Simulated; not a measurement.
# Correcting a cheap level on S-containing molecules

The atomisation enthalpy at 298 K in kJ/mol of 8 S-containing molecules: x at HF/def2-SVP, y from tabulated heats of molecules and atoms (CRC Handbook of Chemistry and Physics). Shapes, held fixed at every level: PBE0-D4/def2-TZVP. Flexible molecules stand in one conformer, not always the lowest. Computed values hold a harmonic thermal term (PBE0-D4/def2-TZVP) and the atoms' spin-orbit lowering. Programs: an electronic-structure code.

| molecule | x (kJ/mol) | y (kJ/mol) |
| --- | --- | --- |
| C2H6OS (dimethyl sulfoxide) | 2278 | 3419 |
| C2H4N2S2 (dithiooxamide) | 2328 | 3722 |
| C3H6S2 (1,3-dithiolane) | 2817 | 4003 |
| C3H6S3 (1,3,5-trithiane) | 2878 | 4210 |
| C4H8S (tetrahydrothiophene) | 3644 | ? |
| C4H10S (1-butanethiol) | 4053 | 5412 |
| C4H10OS (diethyl sulfoxide) | 4073 | 5779 |
| C5H10S (thiane) | 4548 | 6105 |

Fit y = c + s·x to the known rows and predict y for C4H8S.


1. Means of the 7 rows: x = 3282.14, y = 4664.3.
2. Σ(Δx)² = 5120451, Σ(Δx·Δy) = 5922408, so the slope is 5922408/5120451 = 1.1566.
3. Intercept: 4664.3 − (1.1566) × 3282.14 = 868.2. The largest residual of the fit is 200.
4. C4H8S: 868.2 + 1.1566 × 3644 = 5083 kJ/mol.

The tabulated heats give 4923 kJ/mol, so the prediction is off by +160 kJ/mol, within the largest residual. Uncorrected, HF/def2-SVP misses it by -1279 kJ/mol, and the other rows by 1382 on average. The line removes about 90 % of this miss. Left out in turn, the other rows are missed by 149 kJ/mol on average.

Run times: 16 timed runs behind this (inputs of 10 to 16 atoms) took 2.1 s to 4.7 min of wall time each (median 30 s), on 2 to 4 threads of various AMD EPYC and Arm Neoverse processors, plus one NVIDIA H100 GPU for 6 of the runs. Launch command of the longest: `dft run in.yaml --threads 4 --pin off --events-out ev --progress --plain --max-ram 10444MiB`. The hosts and some GPUs were shared, and the program was a development build.
